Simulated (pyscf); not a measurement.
Optimised with ωB97X-D3(BJ)/def2-SVP in PySCF.

Problem. Estimate the classical barrier height and the reaction energy of HO–Si(OH)(OH)–O–CH(F)–F → O=C(F)–F + HO–SiH(OH)–OH at B3LYP-D3(BJ)/def2-TZVP. The step runs on the singlet surface, breaks C–H, O–Si and forms H–Si; take the reactant's lowest minimum found as zero.

Solution. ΔE‡ = 65.8 kcal/mol, ΔE = +41.3 kcal/mol. ωB97M-D3(BJ)/def2-TZVP gives 66.5 kcal/mol and +42.7 kcal/mol. Zero-point energy shifts the barrier by -1.5 kcal/mol. It is an elimination, with an imaginary mode of 393i cm⁻¹. On the product side the descent ends in a complex (not fully relaxed), 6.1 kcal/mol under the separated species and 29.7 kcal/mol under the saddle at ωB97X-D3(BJ)/def2-TZVP. This is the saddle that the search found; another between the same sides may lie lower.
